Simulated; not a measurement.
One group Y is varied and pulled off as a radical: adamantane-like cage (HSn)3(YSn)O6. Isolated molecules, 0 K electronic values unless said otherwise. Each species was relaxed from one start; no search for lower structures was made at this level. In the def2 sets, heavy atoms carry core potentials. Quantity: electronic energy of homolysis of the metal–ligand bond (relaxed doublet parts, no counterpoise, zero-point or spin–orbit term). Level 1: PBE-D3(BJ)/def2-SVP // B3LYP-D3(BJ)/def2-SVP. Level 2: B3LYP-D3(BJ)/def2-SVP. B3LYP has the VWN-RPA correlation part, as in Gaussian. In def2-SVP the basis set superposition error makes bonds too strong.

```csv
case,level 1 (kcal/mol),level 2 (kcal/mol)
allyl: adamantane-like cage (HSn)3(allylSn)O6,52.1,51.9
tert-butyl: adamantane-like cage (HSn)3(tert-butylSn)O6,60.0,60.9
cyclopentyl: adamantane-like cage (HSn)3(cyclopentylSn)O6,61.3,62.0
"2,2,2-trifluoroethyl: adamantane-like cage (HSn)3(2,2,2-trifluoroethylSn)O6",68.5,withheld
methyl: adamantane-like cage (HSn)3(methylSn)O6,71.3,70.3
phenyl: adamantane-like cage (HSn)3(phenylSn)O6,76.1,77.6
```

Question: Fit level 2 = a + b·x to the 5 complete rows by least squares, with x = level 1 in kcal/mol. Give a, b and the rms residual, and predict the withheld value.

Answer: Means of the 5 rows: x̄ = 64.16, ȳ = 64.54 kcal/mol. Σ(x − x̄)² = 364.47 and Σ(x − x̄)(y − ȳ) = 371.91, so b = 1.020 and a = ȳ − b·x̄ = -0.90 kcal/mol. The rms residual is 0.86 kcal/mol. At x = 68.5 the line gives 69.0 kcal/mol. The run for 2,2,2-trifluoroethyl: adamantane-like cage (HSn)3(2,2,2-trifluoroethylSn)O6 gave 68.4 kcal/mol, so the line is off by 0.6 kcal/mol, within twice the rms residual.

Codes: unnamed code.
